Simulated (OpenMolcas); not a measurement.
**triplet C3H8O2: ROMP2/6-31G**

Wanted: the energy of triplet C3H8O2. 

Program for the calculation: OpenMolcas 26.06.

### 1 Starting point

C3H8O2 has 13 atoms, charge 0, and is taken as a triplet. As SMILES of the parent species, `OCCCO`. The shape is that of a GFN2-xTB optimisation. That shape belongs to the parent species and isn't relaxed for this state.

Bond lengths: O1–C2 1.408 Å, C2–C3 1.529 Å, C3–C4 1.531 Å, C4–O5 1.408 Å, O1–H6 0.964 Å, C2–H7 1.100 Å, C2–H8 1.092 Å, C3–H9 1.091 Å, C3–H10 1.096 Å, C4–H11 1.099 Å, C4–H12 1.092 Å, O5–H13 0.964 Å. Some angles: O1–C2–C3 113.0°, C2–C3–C4 111.4°, C3–C4–O5 112.8°, O1–C2–H7 110.4°, O1–C2–H8 105.3°, C3–C2–H7 109.5°, C3–C2–H8 110.1°, C2–O1–H6 108.8°, C2–C3–H9 109.3°, C2–C3–H10 109.3°.

### 2 The energy at ROMP2/6-31G

job.inp

```
* C3H8O2 ROMP2
&GATEWAY
BasLib = $CurrDir
Coord
13
bohr
O     -3.18766562    -0.00684081     2.20625525
C     -0.59647315    -0.50633322     2.54119031
C      1.03328335     0.48713360     0.37100993
C      0.35938811    -0.79788016    -2.13229137
O      1.81043322     0.09834135    -4.17493413
H     -3.42911592     1.79578784     2.10105420
H      0.07037340     0.30388686     4.33518291
H     -0.44707141    -2.56135369     2.65557543
H      3.02042485     0.14985528     0.80262338
H      0.75711877     2.53140153     0.18666715
H     -1.66894942    -0.56032269    -2.50764767
H      0.76433753    -2.81803519    -2.01408900
H      1.51387850     1.88435930    -4.37055858
Basis = 6-31G
Group = NoSym
&SEWARD
&SCF
UHF
Spin = 3
PrOrbitals = 1 1
&RASSCF
FileOrb = $Project.UnaOrb
Spin = 3
Nactel = 2 0 0
Inactive = 20
Ras2 = 2
OutOrbitals = Canonical
OrbListing = Nothing
&CASPT2
IPEA = 0.0
Frozen = 7
```

The basis set 6-31G is read from a file made from the Basis Set Exchange's data (not shown).

The run is started by

```
$ export MOLCAS_MEM=1860
$ pymolcas job.inp > job.log
```

The log of the run:

```text
--- Start Module: gateway ---

                                              &GATEWAY

                       available to each process: 1.9 GB of memory, 1 thread

 Basis Set     1 Label: O.6-31G
 Basis set is read from library:.
 basistype.tbl is not found

 Basis Set     2 Label: C.6-31G
 Basis set is read from library:.
 basistype.tbl is not found

 Basis Set     3 Label: O.6-31G
 Basis set is read from library:.
 basistype.tbl is not found

 Basis Set     4 Label: H.6-31G
 Basis set is read from library:.
 basistype.tbl is not found

++    Symmetry information:
      ---------------------

                    Character Table for C1

                             E
                    a        1  x, y, xy, Rz, z, xz, Ry, yz, Rx, I
--

++    Basis set information:
      ----------------------

      Basis set label: O.6-31G.........

      Electronic valence basis set:
      ------------------
      Associated Effective Charge   8.000000 au
      Associated Actual Charge      8.000000 au
      Nuclear Model: Point charge

      Shell  nPrim  nBasis  Cartesian Spherical Contaminant
         s      10       3        X
         p       4       2        X

      Basis set label: C.6-31G.........

[... 226 lines left out ...]
++ Convergence information
[... 33 lines left out ...]
 *                                             SCF/KS-DFT Program, Final results                                             *
[... 144 lines left out ...]
      Dipole Moment (debye):
[... 103 lines left out ...]
                                         RASSCF iterations: Energy and convergence statistics
[... 22 lines left out ...]
      printout of CI-coefficients larger than  0.05 for root  1
[... 4 lines left out ...]
      Natural orbitals and occupation numbers for root  1
[... 10 lines left out ...]
      RASSCF energy for state  1                   -267.58192004
[... 13 lines left out ...]
      Von Neumann Entropy (Root   1) =  1.00000
[... 65 lines left out ...]
      Spin density orbitals for root   1 are written to the SPDORB.1 file
[... 71 lines left out ...]
 Compute H0 matrices for state    1
[... 25 lines left out ...]
  FINAL CASPT2 RESULT:

      Reference energy:        -267.5819200388
      E2 (Non-variational):      -0.4154853754
      E2 (Variational):          -0.4154853711
      Total energy:            -267.9974054099
      Residual norm:              0.0000009292
      Reference weight:           0.86606

      Contributions to the CASPT2 correlation energy
      Active & Virtual Only:         -0.0014453736
      One Inactive Excited:          -0.0373623668
      Two Inactive Excited:          -0.3766776351

++ Denominators, etc.
--------------------------------------------------------------------------------------------------------------
 Report on small energy denominators, large coefficients, and large energy contributions.
CASE  SYMM ACTIVE-MIX  NON-ACTIVE INDICES          DENOMINATOR     RHS VALUE       COEFFICIENT     CONTRIBUTION
VJTU     1  Mu1.0001  In1.016                       0.28877835     -0.00000044      0.01202564     -0.00000001
VJTU     1  Mu1.0001  In1.017                       0.25719921      0.00000712      0.01130897      0.00000008
VJTU     1  Mu1.0001  In1.018                       0.21184572     -0.00000240      0.00516993     -0.00000001
[... 14 lines of this table left out ...]
AIVX     1  Mu1.0001  In1.020 Se1.024               0.29613670      0.00003888     -0.00029781     -0.00000001
--

   (Skipping property calculation,
    use PROP keyword to activate)
--

  Total CASPT2 energies:
::    CASPT2 Root  1     Total energy:   -267.99740541

  A NEW JOBIPH FILE NAMED 'JOBMIX' IS PREPARED.
********************************************************************************
--- Stop Module: caspt2 /rc=_RC_ALL_IS_WELL_ ---

.##################.
.# Happy landing! #.
.##################.

    Timing: Wall=4.81 User=3.83 System=0.86
```

It took 5.1 s on 1 thread of Arm Neoverse V2, shared host; peak memory 0.4 GiB.

### 3 Summary of results

At ROMP2/6-31G, 7 core and valence orbitals frozen:

| quantity | value |
| --- | --- |
| total energy | -267.99741 Eh |
